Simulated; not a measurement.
# quartet BH2O at 6 levels

We compute a comparison of 6 runs (U-r2SCAN/STO-3G, U-wB97X/STO-3G, UBHLYP/STO-3G, UHSE06/STO-3G, USVWN5/STO-3G, UCCSD/STO-3G) of quartet BH2O. 

The results are computed with an electronic-structure code.

58 further runs of the same task are left out: 58 set aside as unsound or not needed.

## 1. The molecule

BH2O: 4 atoms, total charge 0, spin state quartet. SMILES of the parent species: `[BH]O`. Geometry: relaxed at PBE0-D4/def2-TZVP. That shape belongs to the parent species and isn't relaxed for this state.

Bond lengths: B1–O2 1.333 Å, B1–H3 1.201 Å, O2–H4 0.961 Å. Angles: B1–O2–H4 114.6°, O2–B1–H3 121.0°.

## 2. The energy at U-r2SCAN/STO-3G (run 1)

File in.yaml:

```yaml
crystal:
  periodic: [false, false, false]
  atoms:
    - {symbol: B, position_ang: [-0.006100, -0.485500, 0.388300]}
    - {symbol: O, position_ang: [0.119700, 0.544500, -0.448600]}
    - {symbol: H, position_ang: [-1.064200, -1.032400, 0.540300]}
    - {symbol: H, position_ang: [1.006100, 0.913200, -0.500300]}
basis:
  gaussian: {orbitals: STO-3G}
total_charge: 0
magnetization: {spin_polarized: true, initial_magnetization: 3}
hamiltonian: {xc: r2scan}
accuracy: high
```

Started as:

```bash
dft run in.yaml --threads 1 --pin off --max-ram 2610MiB --events-out events.jsonl --progress --plain --runs-dir runs
```

The log of the run:

```text
Warning: RAYON_NUM_THREADS=1 ignored (pool sized by the plan → 1); use --threads N
Functional definition: r2SCAN
  name "r2SCAN"
  parameter k0 = 0.174
  parameter k1 = 0.065
  parameter a1 = 4.9479
  exchange = r2scan_x(k0 = k0, k1 = k1, a1 = a1)
  correlation = r2scan_c
187 factors; integrals over basis functions are off by at most 2.2e-8 eV
mean field evaluation 1: about -2705.2755 eV, gradient 1.7e1 eV
mean field evaluation 2: about -2681.3997 eV, gradient 4.0e1 eV
mean field evaluation 4: about -2703.2801 eV, gradient 1.8e1 eV
mean field evaluation 8: about -2703.6235 eV, gradient 1.7e1 eV
mean field evaluation 16: about -2707.6069 eV, gradient 1.6e-7 eV
mean field -2707.60687378 eV, -99.5027173295 hartree, gradient 2.9e-8 eV, S^2 3.752223; 1 other end points of the search recorded, 0 dependent functions left out
reference -2707.60687451 eV, -99.5027173565 hartree; 9, 6 occupied and 3, 6 virtual orbitals, 187 factors
Total energy: -2707.60687451 eV, -99.5027173565 hartree
```

Wall time 3.3 s (1 thread of Arm Neoverse V2, shared host); peak memory 0.17 GiB.

## 3. A single-point energy at U-wB97X/STO-3G (run 2)

File input.yaml:

```yaml
crystal:
  periodic: [false, false, false]
  atoms:
    - {symbol: B, position_ang: [-0.006100, -0.485500, 0.388300]}
    - {symbol: O, position_ang: [0.119700, 0.544500, -0.448600]}
    - {symbol: H, position_ang: [-1.064200, -1.032400, 0.540300]}
    - {symbol: H, position_ang: [1.006100, 0.913200, -0.500300]}
basis:
  gaussian: {orbitals: STO-3G}
hamiltonian: {xc: {name: wB97X}}
magnetization: {spin_polarized: true, initial_magnetization: 3}
accuracy: high
```

Started as:

```bash
dft run input.yaml --threads 1 --pin off --max-ram 2610MiB --events-out events.jsonl --progress --plain --runs-dir runs
```

The log of the run, shortened:

```text
Warning: RAYON_NUM_THREADS=1 ignored (pool sized by the plan → 1); use --threads N
Functional definition: wB97X
  name "wB97X"
[...]
      + exact_x_lr(omega)
[...]
      + integral(e_c_pw_opposite_spin*poly(b97_u_opposite, 1, cos1, cos2, cos3, cos4))
187 factors; integrals over basis functions are off by at most 2.2e-8 eV
111 factors; integrals over basis functions are off by at most 1.0e-9 eV
[...]
mean field -2707.85222051 eV, -99.5117336557 hartree, gradient 1.7e-8 eV, S^2 3.753223; 4 other end points of the search recorded, 0 dependent functions left out
reference -2707.85221949 eV, -99.5117336182 hartree; 9, 6 occupied and 3, 6 virtual orbitals, 187 factors
Total energy: -2707.85221949 eV, -99.5117336182 hartree
```

Run time: 9.9 s. Hardware: 1 thread of Arm Neoverse V2, shared host; peak memory 0.28 GiB.

Runs 3 to 5 aren't shown in full; the table further down has their settings and results.

## 4. A single-point energy at UCCSD/STO-3G (run 6)

File molecule.yaml:

```yaml
basis:
  gaussian: {orbitals: STO-3G}
crystal:
  periodic: [false, false, false]
  atoms:
    - {symbol: B, position_ang: [-0.006100, -0.485500, 0.388300]}
    - {symbol: O, position_ang: [0.119700, 0.544500, -0.448600]}
    - {symbol: H, position_ang: [-1.064200, -1.032400, 0.540300]}
    - {symbol: H, position_ang: [1.006100, 0.913200, -0.500300]}
correlation: {method: ccsd, frozen_orbitals: {B: 1, H: 0, O: 1}}
accuracy: high
magnetization: {spin_polarized: true, initial_magnetization: 3}
scf: {omitted_lower_state_checks: [cluster_reference, increment]}
```

Started as:

```bash
dft run molecule.yaml --threads 1 --pin off --max-ram 2610MiB --events-out events.jsonl --progress --plain --runs-dir runs
```

The log of the run, shortened:

```text
Warning: RAYON_NUM_THREADS=1 ignored (pool sized by the plan → 1); use --threads N
Functional definition: HF
  name "HF"
[...]
187 factors; integrals over basis functions are off by at most 2.2e-8 eV
[...]
mean field -2696.02202966 eV, -99.0769821606 hartree, gradient 1.7e-8 eV, S^2 3.759923; 2 other end points of the search recorded, 0 dependent functions left out
2 core orbitals not correlated: weight in the atoms' cores, before any rotation towards them, 1.000 or more for the frozen orbitals, at most 0.000 for the correlated occupied ones
reference -2696.02202966 eV, -99.0769821606 hartree; 7, 4 occupied and 3, 6 virtual orbitals, 187 factors
second order -1.00720534 eV of doubles, -0.00000000 eV of singles
cycle   1  -1.29558819 eV  change   -2.9e-1 eV  update   4.1e-2
[...]
cycle  29  -1.48745636 eV  change   4.9e-10 eV  update  5.6e-10
Total energy: -2697.50948602 eV, -99.1316451736 hartree
Checks for a lower state left out: cluster_reference, increment
```

Run time: 0.12 s. Hardware: 1 thread of Arm Neoverse V2, shared host.

## 5. The series

| run | level | frozen core orbitals | energy (Eh) | ⟨S²⟩ | wall time |
| --- | --- | --- | --- | --- | --- |
| 1 | U-r2SCAN/STO-3G | – | -99.502717 | 3.752 | 3.3 s |
| 2 | U-wB97X/STO-3G | – | -99.511734 | 3.753 | 9.9 s |
| 3 | UBHLYP/STO-3G | – | -99.504054 | 3.754 | 0.94 s |
| 4 | UHSE06/STO-3G | – | -99.428353 | 3.752 | 2.2 s |
| 5 | USVWN5/STO-3G | – | -98.676030 | 3.751 | 0.86 s |
| 6 | UCCSD/STO-3G | 2 | -99.131645 | 3.760 | 0.12 s |

## 6. Summary of results

```
                                          quantity         value
                               run 6: total energy  -99.13165 Eh
run 6: correlation energy (2 core orbitals frozen)     -54.7 mEh
          run 6: ⟨S²⟩ of the reference determinant         3.760
                              run 6: T1 diagnostic         0.006
```

**Reading.** Totals of different functionals can't be ranked against each other. In runs 1, 2, 3, 4, 5, 6 the basis is minimal, so the values are rough. All runs together took 17 s, the longest 9.9 s.
